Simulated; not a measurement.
in.yaml

```yaml
crystal:
  periodic: [false, false, false]
  atoms:
    - {symbol: Si, position_ang: [0.000000, -0.050740, 0.000000]}
    - {symbol: H, position_ang: [0.000000, 0.706913, -1.278374]}
    - {symbol: H, position_ang: [0.000000, 0.706912, 1.278374]}
basis:
  gaussian: {orbitals: cc-pVDZ, fitting: {mean_field: def2-universal-jkfit}}
magnetization: {spin_polarized: false, initial_magnetization: 2}
correlation: {active_space: {window: {electrons: 4, orbitals: 5}}}
```

```sh
$ dft run in.yaml --threads 1 --pin off --events-out ev --progress --plain --max-ram 2393MiB
```

The program prints:

```
164 factors; integrals over basis functions are off by at most 3.7e-1 eV
mean field evaluation 1: about -7890.8974 eV, gradient 7.5e0 eV
mean field evaluation 2: about -7891.4804 eV, gradient 2.3e0 eV
mean field evaluation 4: about -7891.5672 eV, gradient 1.4e-1 eV
mean field -7891.56756906 eV, -290.0097590664 hartree, gradient 1.3e-6 eV, S^2 2.000000; 0 other end points of the search recorded, 0 dependent functions left out
reference -7891.56756906 eV, -290.0097590664 hartree; 9, 7 occupied and 19, 21 virtual orbitals, 164 factors
state -7892.12490119 eV, -290.0302406442 hartree
Total energy: -7892.12490119 eV, -290.0302406442 hartree
```

Natural occupations: 1.9724 1.0006 1.0000 0.0204 0.0066.

Ran on 1 thread of Arm Neoverse V1, shared host: 0.39 s wall, 0.15 GiB peak host memory.
